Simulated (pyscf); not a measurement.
Two routes that break the P–Si bond of H₃Si–PH₂ + H• in the gas phase (doublet surface); H abstraction, which gives H₂, is also open but left out here:
A. PH₂• + SiH₄ (P–Si broken; H–Si formed)
B. PH₃ + SiH₃• (P–Si broken; H–P formed)

Structures and frequencies: ωB97X-D3(BJ)/def2-SVP in PySCF. Correlated levels are frozen-core, on RHF or UHF. ΔMP2 is the change of the MP2 total energy from the triple- to the quadruple-zeta basis.

### Question
Rank the routes by free-energy barrier at 298 K, lowest first, for CCSD(T)/def2-TZVPP + ΔMP2(QZVPP) energies (ideal gas, 1 atm, RRHO with modes under 100 cm⁻¹ raised to 100, one conformer, R ln 2 for rigid chiral ones).

### Answer
A (12.0 kcal/mol), B (19.3 kcal/mol)

Route A is the fastest of these, ahead of the next by 7.2 kcal/mol. The most stable products are those of A (ΔG = -23.1 kcal/mol), so kinetics and thermodynamics agree. At 1200 K A is still the fastest. Only these routes are compared; each barrier is that of the saddle found, and lower ones may exist. The CCSD(T) − MP2 part came from the unnamed code, without density fitting, on the same reference.
